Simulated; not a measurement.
InAgO₂ (R-3m, No. 166), treated with PBE0 (PAW).

Run with plane-wave cutoff 460 eV, 8×8×8 k mesh, Fermi–Dirac smearing 0.01 eV, no spin polarisation, scalar-relativistic PAW data made under PBE.

Cell (measured lattice):

Space group R-3m, hexagonal axes (No. 166); a = 3.277 Å, b = 3.277 Å, c = 18.878 Å, α = 90.00°, β = 90.00°, γ = 120.00°

```csv
atom,site,symmetry,x,y,z
Ag,3a,-3m,0.0000,0.0000,0.0000
O,6c,3m,0.0000,0.0000,0.1100
In,3b,-3m,0.0000,0.0000,0.5000
```
(The calculation used a cell of 4 atoms; values per cell refer to that cell.)

### Question
What does this level give for the band gap and smallest direct gap on the k points sampled?

### Answer

- band gap = 2.35 eV
- smallest direct gap on the k points sampled = 3.29 eV

Note: cell and atoms aren't relaxed at this level (pressure 1.3 GPa).

Spin–orbit coupling is not included.

Static lattice: no zero-point or thermal effects.

The result took around 5 core-minutes (rough).
